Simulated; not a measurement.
SiMo₃ (A15 (Cr3Si type), Pm-3n), LDA (plane waves, PAW), all energies at zero smearing, with the estimated change up to a 700 eV cutoff added, with one set of potentials and settings (totals compare only within such a set). Cell of 8 atoms (6 Mo, 2 Si): -30277.432 eV.

| element | reference phase | E (eV/atom) |
|---|---|---|
| Mo | Im-3m, 1 atoms in the cell | -4842.8590 |
| Si | Fd-3m, 2 atoms in the cell | -608.6481 |

Formation energy per atom, worked out: (-30277.432 − 6×(-4842.8590) − 2×(-608.6481))/8 = -0.373 eV/atom (-36 kJ per mol of atoms), at 0 K, without zero-point energy or fitted corrections.

Measured, for comparison: ΔH_f (eV/atom) -0.32 [room temperature; 298 K; as given in CRC Handbook of Chemistry and Physics, Standard Thermodynamic Properties of Chemical Substances] against -0.37. The calculation is for a static lattice.

Symmetry was held in the LDA relaxation. The run is not spin-polarised. The references are the lowest solids computed at this level, not always the standard phases.

Potentials: the later of the program's two PAW sets.
